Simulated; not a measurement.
A run for the program: U-PBE/def2-TZVPP on NH2 (SMILES [NH2]), 2S+1 = 2.

Input:
```yaml
crystal:
  periodic: [false, false, false]
  atoms:
    - {symbol: N, position_ang: [-0.00062152, 0.14186962, 0.00000000]}
    - {symbol: H, position_ang: [-0.80403705, -0.50007560, 0.00000000]}
    - {symbol: H, position_ang: [0.80838769, -0.49301171, 0.00000000]}
basis:
  gaussian:
    orbitals: def2-TZVPP
hamiltonian:
  xc: {name: PBE}
magnetization: {spin_polarized: true, initial_magnetization: 1}
accuracy: high
relax: {f_tol: 0.0005, max_steps: 60}
output: {forces: true}
```

The log:

```
WARN dft: RAYON_NUM_THREADS=1 ignored (pool sized by the plan → 1); use --threads N
Functional definition: PBE
integrals: 0.03 GiB planned
1001 factors; integrals over basis functions are off by at most 1.9e-9 eV
mean field: 0.15 GiB planned
mean field evaluation 1: about -1515.5559 eV, gradient 3.0e1 eV
mean field evaluation 2: about -1509.2521 eV, gradient 4.6e1 eV
mean field evaluation 4: about -1519.2306 eV, gradient 4.2e-1 eV
mean field evaluation 8: about -1519.2319 eV, gradient 1.6e-3 eV
mean field evaluation 16: about -1519.2319 eV, gradient 4.0e-8 eV
mean field -1519.23191512 eV, -55.8307431084 hartree, gradient 2.3e-8 eV, S^2 0.752815; 0 other end points of the search recorded, 0 dependent functions left out
the calculation of the forces begins
reference -1519.23191741 eV, -55.8307431923 hartree; 5, 4 occupied and 54, 55 virtual orbitals, 1001 factors
relax step   1: F+E_penalty+E_count = -1519.23191512 eV  Δ(F+E_penalty+E_count) = +0.000e0 eV  max|allowed force component| = 4.781e-1 eV/Å  Δτ_max = 0.0000 Å  (27 SCF iters, accepted)
these checks for a lower state are left out or cut short: starts, cluster_reference, orbital_swaps, neighbouring_geometries, increment
integrals: 0.03 GiB planned
1001 factors; integrals over basis functions are off by at most 1.9e-9 eV
mean field: 0.15 GiB planned
mean field -1519.23468445 eV, -55.8308448793 hartree, gradient 3.3e-8 eV, S^2 0.752838; 0 other end points of the search recorded, 0 dependent functions left out
the calculation of the forces begins
reference -1519.23468672 eV, -55.8308449629 hartree; 5, 4 occupied and 54, 55 virtual orbitals, 1001 factors
relax step   2: F+E_penalty+E_count = -1519.23468445 eV  Δ(F+E_penalty+E_count) = -2.769e-3 eV  max|allowed force component| = 1.975e-1 eV/Å  Δτ_max = 0.0047 Å  (30 SCF iters, accepted)
these checks for a lower state are left out or cut short: starts, cluster_reference, orbital_swaps, neighbouring_geometries, increment
integrals: 0.03 GiB planned
1001 factors; integrals over basis functions are off by at most 1.9e-9 eV
mean field: 0.15 GiB planned
mean field evaluation 32: about -1519.2353 eV, gradient 1.9e-8 eV
mean field -1519.23529714 eV, -55.8308673954 hartree, gradient 1.9e-8 eV, S^2 0.752851; 0 other end points of the search recorded, 0 dependent functions left out
the calculation of the forces begins
reference -1519.23529941 eV, -55.8308674786 hartree; 5, 4 occupied and 54, 55 virtual orbitals, 1001 factors
relax step   3: F+E_penalty+E_count = -1519.23529714 eV  Δ(F+E_penalty+E_count) = -6.127e-4 eV  max|allowed force component| = 2.762e-3 eV/Å  Δτ_max = 0.0045 Å  (27 SCF iters, accepted)
these checks for a lower state are left out or cut short: starts, cluster_reference, orbital_swaps, neighbouring_geometries, increment
integrals: 0.03 GiB planned
1001 factors; integrals over basis functions are off by at most 1.9e-9 eV
mean field: 0.15 GiB planned
mean field -1519.23529775 eV, -55.8308674176 hartree, gradient 1.7e-8 eV, S^2 0.752850; 0 other end points of the search recorded, 0 dependent functions left out
the calculation of the forces begins
reference -1519.23530001 eV, -55.8308675008 hartree; 5, 4 occupied and 54, 55 virtual orbitals, 1001 factors
relax step   4: F+E_penalty+E_count = -1519.23529775 eV  Δ(F+E_penalty+E_count) = -6.036e-7 eV  max|allowed force component| = 7.930e-5 eV/Å  Δτ_max = 0.0002 Å  (25 SCF iters, accepted)
integrals: 0.03 GiB planned
1001 factors; integrals over basis functions are off by at most 1.9e-9 eV
mean field: 0.15 GiB planned
mean field -1519.23529775 eV, -55.8308674176 hartree, gradient 1.7e-8 eV, S^2 0.752850; 1 other end points of the search recorded, 0 dependent functions left out
the calculation of the forces begins
reference -1519.23530001 eV, -55.8308675008 hartree; 5, 4 occupied and 54, 55 virtual orbitals, 1001 factors
Total energy: -1519.23530001 eV, -55.8308675008 hartree
Atom 0 at    -0.000663     0.151259    -0.000000 Å, force     0.000000    -0.000079    -0.000000 eV/Å
Atom 1 at    -0.804159    -0.504771     0.000000 Å, force    -0.000028     0.000040    -0.000000 eV/Å
Atom 2 at     0.808551    -0.497706     0.000000 Å, force     0.000028     0.000040     0.000000 eV/Å
Dipole moment:     0.001655    -0.377818    -0.000000 e Å
```

The run converged.

Cost: very roughly 6 core-seconds.
